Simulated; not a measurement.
**Cl2 (chlorine) at 3 levels**

Aim: a comparison of 3 runs (UHF/STO-3G, r2SCAN/STO-3G, UMP2/STO-3G) of Cl2 (chlorine). 

Program for the calculation: unnamed code.

21 further runs of the same task are left out: 3 that didn't finish, 18 set aside as unsound or not needed.

## 1. The molecule

Cl2: 2 atoms, total charge 0, spin state singlet. As SMILES, `ClCl`. The Cl2–Cl1 distance was set to 2.519 Å, away from the relaxed value.

Bond lengths: Cl1–Cl2 2.519 Å.

## 2. A single-point energy at UHF/STO-3G (run 1)

File in.yaml:

```yaml
crystal:
  periodic: [false, false, false]
  atoms:
    - symbol: Cl
      position_ang: [1.289762, -0.429461, 0.661283]
    - symbol: Cl
      position_ang: [-0.859850, 0.286310, -0.440860]
basis:
  gaussian: {orbitals: STO-3G}
magnetization: {spin_polarized: true}
hamiltonian: {xc: hf}
accuracy: high
```

Command:

```bash
$ dft run in.yaml --threads 1 --pin off --max-ram 2610MiB --events-out events.jsonl --progress --plain --runs-dir runs
```

Log:

```text
Warning: RAYON_NUM_THREADS=1 ignored (pool sized by the plan → 1); use --threads N
Functional definition: HF
  name "HF"
  exchange = exact_x
  correlation = 0
283 factors; integrals over basis functions are off by at most 2.1e-8 eV
mean field evaluation 1: about -24736.4988 eV, gradient 1.3e0 eV
mean field evaluation 2: about -24736.5235 eV, gradient 1.3e0 eV
mean field evaluation 4: about -24736.5356 eV, gradient 2.1e-4 eV
mean field evaluation 8: about -24736.5356 eV, gradient 2.3e-8 eV
mean field evaluation 16: about -24737.6368 eV, gradient 2.3e-4 eV
mean field evaluation 32: about -24737.6368 eV, gradient 2.8e-8 eV
mean field evaluation 64: about -24735.9486 eV, gradient 5.2e-1 eV
mean field -24737.63681993 eV, -909.0913853598 hartree, gradient 8.5e-9 eV, S^2 0.739785; 6 other end points of the search recorded, 0 dependent functions left out
reference -24737.63681993 eV, -909.0913853598 hartree; 17, 17 occupied and 1, 1 virtual orbitals, 283 factors
Total energy: -24737.63681993 eV, -909.0913853598 hartree
```

It took 0.18 s on 1 thread of Arm Neoverse V2, shared host.

## 3. A single-point energy at r2SCAN/STO-3G (run 2)

Changes to in.yaml since step 2:

```diff
@@ -8,5 +8,6 @@
 basis:
-  gaussian: {orbitals: STO-3G}
-magnetization: {spin_polarized: true}
-hamiltonian: {xc: hf}
+  gaussian:
+    orbitals: STO-3G
+hamiltonian:
+  xc: r2scan
 accuracy: high
```

Command:

```bash
$ dft run in.yaml --threads 1 --pin off --max-ram 2610MiB --events-out events.jsonl --progress --plain --runs-dir runs
```

Log:

```text
Warning: RAYON_NUM_THREADS=1 ignored (pool sized by the plan → 1); use --threads N
Functional definition: r2SCAN
  name "r2SCAN"
  parameter k0 = 0.174
  parameter k1 = 0.065
  parameter a1 = 4.9479
  exchange = r2scan_x(k0 = k0, k1 = k1, a1 = a1)
  correlation = r2scan_c
283 factors; integrals over basis functions are off by at most 2.1e-8 eV
mean field evaluation 1: about -24770.0878 eV, gradient 1.3e0 eV
mean field evaluation 2: about -24770.0968 eV, gradient 5.2e-1 eV
mean field evaluation 4: about -24770.0875 eV, gradient 6.7e-2 eV
mean field evaluation 8: about -24770.0875 eV, gradient 2.1e-6 eV
mean field evaluation 16: about -24766.3578 eV, gradient 5.8e-1 eV
mean field -24770.08748218 eV, -910.2839252017 hartree, gradient 8.1e-11 eV, S^2 0.000000; 0 other end points of the search recorded, 0 dependent functions left out
reference -24770.08748238 eV, -910.2839252092 hartree; 17, 17 occupied and 1, 1 virtual orbitals, 283 factors
Total energy: -24770.08748238 eV, -910.2839252092 hartree
```

Run time: 1.7 s. Hardware: 1 thread of Arm Neoverse V2, shared host; peak memory 0.11 GiB.

## 4. A single-point energy at UMP2/STO-3G (run 3)

File molecule.yaml:

```yaml
crystal:
  periodic: [false, false, false]
  atoms:
    - {symbol: Cl, position_ang: [1.289762, -0.429461, 0.661283]}
    - {symbol: Cl, position_ang: [-0.859850, 0.286310, -0.440860]}
basis:
  gaussian: {orbitals: STO-3G}
magnetization: {spin_polarized: true}
correlation: {method: mp2, frozen_orbitals: {Cl: 5}}
accuracy: high
```

Command:

```bash
$ dft run molecule.yaml --threads 1 --pin off --max-ram 2610MiB --events-out events.jsonl --progress --plain --runs-dir runs
```

Log:

```text
Warning: RAYON_NUM_THREADS=1 ignored (pool sized by the plan → 1); use --threads N
[... 4 set-up lines as earlier in the session ...]
283 factors; integrals over basis functions are off by at most 2.1e-8 eV
mean field evaluation 1: about -24736.4988 eV, gradient 1.3e0 eV
mean field evaluation 2: about -24736.5235 eV, gradient 1.3e0 eV
mean field evaluation 4: about -24736.5356 eV, gradient 2.1e-4 eV
mean field evaluation 8: about -24736.5356 eV, gradient 2.3e-8 eV
mean field evaluation 16: about -24737.6368 eV, gradient 2.3e-4 eV
mean field evaluation 32: about -24737.6368 eV, gradient 2.8e-8 eV
mean field evaluation 64: about -24736.9218 eV, gradient 3.2e-2 eV
mean field -24737.63681993 eV, -909.0913853598 hartree, gradient 8.5e-9 eV, S^2 0.739785; 11 other end points of the search recorded, 0 dependent functions left out
10 core orbitals not correlated: weight in the atoms' cores, before any rotation towards them, 1.000 or more for the frozen orbitals, at most 0.000 for the correlated occupied ones
reference -24737.63681993 eV, -909.0913853598 hartree; 7, 7 occupied and 1, 1 virtual orbitals, 283 factors
second order -0.08224427 eV of doubles, -0.00000000 eV of singles
Total energy: -24737.71906420 eV, -909.0944077812 hartree
```

Wall time 0.2 s (1 thread of Arm Neoverse V2, shared host).

## 5. The series

```tsv
run	level	frozen core orbitals	energy (Eh)	⟨S²⟩	wall time
1	UHF/STO-3G	–	-909.091385	0.740	0.18 s
2	r2SCAN/STO-3G	–	-910.283925	–	1.7 s
3	UMP2/STO-3G	10	-909.094408	0.740	0.2 s
```

## 6. Outcome

| quantity | value |
| --- | --- |
| run 3: total energy | -909.09441 Eh |
| run 3: correlation energy (10 core orbitals frozen) | -3.0 mEh |
| run 3: ⟨S²⟩ of the reference determinant | 0.740 |

What this shows: In runs 1, 2, 3 the basis is minimal, so the values are rough. Spin contamination of the reference: run 1 ⟨S²⟩ = 0.74, run 3 ⟨S²⟩ = 0.74. Where it is this large, the reference is a mixture of spin states, and values that rest on it are in doubt. All runs together took 2.1 s, the longest 1.7 s.
